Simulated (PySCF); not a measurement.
**SiH3S (SMILES [SiH2]S): FCI/STO-3G**

What is the vertical ionisation energy of SiH3S at FCI/STO-3G? 

The calculation is run with PySCF 2.14.0.

6 further runs of the same task are left out: 6 set aside as unsound or not needed.

### 1 The structure to begin with

SiH3S: 5 atoms, total charge 0, spin state doublet. SMILES: `[SiH2]S`. Geometry: relaxed at PBE0-D4/def2-TZVP. This is one conformer, not always the lowest.

Bond lengths: Si1–S2 2.132 Å, Si1–H3 1.492 Å, Si1–H4 1.488 Å, S2–H5 1.344 Å. Angles: Si1–S2–H5 94.7°, S2–Si1–H3 111.4°, S2–Si1–H4 105.0°, H3–Si1–H4 110.5°.

### 2 A single-point energy at FCI/STO-3G

Input file start.xyz:

```xyz
5
H3SSi
Si    -0.096300    -0.694000    -0.309300
S      0.273100     1.406000    -0.294500
H     -0.094500    -1.256800     1.073000
H     -1.440300    -0.843200    -0.929900
H      1.407800     1.314300     0.419300
```

Input file run.py:

```python
# [SiH2]S
from pyscf import gto, scf, mcscf

mol = gto.M(
    atom='start.xyz',
    spin=1,
    max_memory=1860,
    basis='sto-3g',
    verbose=3,
    charge=0,
)

mf = scf.ROHF(mol)
mf.conv_tol = 1e-10
mf.kernel()
if not mf.converged:
    mf = mf.newton().run(mf.mo_coeff, mf.mo_occ)

cas = mcscf.CASCI(mf, mf.mo_coeff.shape[-1] - 10, (mol.nelec[0] - 10, mol.nelec[1] - 10))  # full CI above the frozen core
cas.fix_spin_(ss=0.75)
cas.kernel()
e_final = cas.e_tot
print('E(%s) = %.9f' % ('FCI', e_final))
```

Launch:

```sh
$ OMP_NUM_THREADS=1 python run.py
```

The program printed:

```text
converged SCF energy = -680.478857915486
CASCI E = -680.560281606544  E(CI) = -29.8010365568369  S^2 = 0.7500000
E(FCI) = -680.560281607
```

Wall time 2.6 s (1 thread of Arm Neoverse V2, shared host); peak memory 0.15 GiB.

### 3 The singlet cation at the same level

Input file input.py:

```python
from pyscf import gto, mcscf
from pyscf import fci

molecule = gto.M(
    atom='''
Si  -0.096300  -0.694000  -0.309300
S    0.273100   1.406000  -0.294500
H   -0.094500  -1.256800   1.073000
H   -1.440300  -0.843200  -0.929900
H    1.407800   1.314300   0.419300
''',
    verbose=3,
    charge=1,
    basis='sto-3g',
    max_memory=1860,
    spin=0,
)

hf = molecule.RHF()
hf.conv_tol = 1e-10
hf.kernel()
if not hf.converged:
    hf = hf.newton().run(hf.mo_coeff, hf.mo_occ)

cas = mcscf.CASCI(hf, hf.mo_coeff.shape[-1] - 10, (molecule.nelec[0] - 10, molecule.nelec[1] - 10))  # full CI above the frozen core
cas.fcisolver = fci.direct_spin0.FCI(molecule)  # even spin states alone
cas.kernel()
print('<S^2> = %.4f' % cas.fcisolver.spin_square(cas.ci, cas.ncas, cas.nelecas)[0])
e_final = cas.e_tot
print('Final energy', e_final)
```

Launch:

```sh
$ OMP_NUM_THREADS=1 python input.py
```

The program printed:

```text
converged SCF energy = -680.278970333669
CASCI E = -680.401789647989  E(CI) = -29.6389121590202  S^2 = 0.0000000
<S^2> = 0.0000
Final energy -680.4017896479894
```

It took 3 s on 1 thread of Arm Neoverse V2, shared host; peak memory 0.16 GiB.

### 4 What came out

Level: FCI/STO-3G, 10 core orbitals frozen.

| quantity | value |
| --- | --- |
| doublet SiH3S: total energy | -680.56028 Eh |
| doublet SiH3S: dipole moment (Hartree–Fock density) | 1.60 D |
| doublet SiH3S: correlation energy (10 core orbitals frozen) | -81.4 mEh |
| singlet cation: total energy | -680.40179 Eh |
| singlet cation: HOMO energy (Hartree–Fock orbitals) | -14.77 eV |
| singlet cation: LUMO energy (Hartree–Fock orbitals) | -4.65 eV |
| singlet cation: HOMO–LUMO gap (Hartree–Fock orbitals) | 10.13 eV |
| singlet cation: correlation energy (10 core orbitals frozen) | -122.8 mEh |
| vertical ionisation energy (to the singlet cation) | 4.313 eV |

In words: Removing an electron at fixed nuclei costs 4.31 eV (416 kJ/mol). Only the singlet of the ionised species was computed; a triplet could lie lower. In a minimal basis such a difference can be off by several eV, whatever the method.
